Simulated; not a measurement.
**AlBPH (singlet): inputs that go wrong**

1 input is run for AlBPH (singlet) as typed; the log has to tell whether the result can be used and what must change.

The runs use an electronic-structure code, Gaussian basis; the settings change from run to run.

16 further runs of the same task are left out: 7 that didn't finish, 9 set aside as unsound or not needed.

## Step 1: The geometry

The geometry is a PBE0/def2-TZVP stationary point (not a proven minimum).

4 atoms, charge 0, spin multiplicity 1.

Atoms are counted from 1 here; the program's logs count them from 0.

Bond lengths: Al1–P2 2.410 Å, P2–B3 1.903 Å, P2–H4 1.417 Å. Angles: Al1–P2–B3 153.5°, Al1–P2–H4 109.6°, B3–P2–H4 96.9°.

Coordinates:

```
Al    0.00000   -0.09531    1.74981
P     0.00000    0.18955   -0.64317
B     0.00000   -0.45169   -2.43518
H     0.00000    1.57131   -0.95703
```

## Step 2: Input 1

The input, in.yaml:

```yaml
crystal:
  periodic: [false, false, false]
  atoms:
    - {symbol: Al, position_ang: [0.000000, -0.095312, 1.749815]}
    - {symbol: P, position_ang: [0.000000, 0.189551, -0.643168]}
    - {symbol: B, position_ang: [0.000000, -0.451689, -2.435182]}
    - {symbol: H, position_ang: [0.000000, 1.571307, -0.957031]}
basis:
  gaussian: {orbitals: STO-3G}
correlation: {active_space: {window: {electrons: 2, orbitals: 2}, states: [{multiplicity: 1, weights: [1, 1]}], root: 2}}
accuracy: high
```

The run is started by

```console
> dft run in.yaml --threads 1 --pin off --events-out ev --progress --plain --max-ram 2393MiB
```

Standard output:

```text
Error: the active space averages no state 2, counted from zero
```

Run time: 0.04 s. Hardware: 1 thread of Intel Xeon at 2.50GHz, shared host.

**Diagnosis.** The run was refused. The root asked for lies beyond the states averaged. To mend it, average more states or name a lower root.

## Step 3: How the runs ended

```
input               level    ended                                               cause    time
    1  CASSCF(2,2)/STO-3G  refused  the root asked for lies beyond the states averaged  0.04 s
```

1 refused.
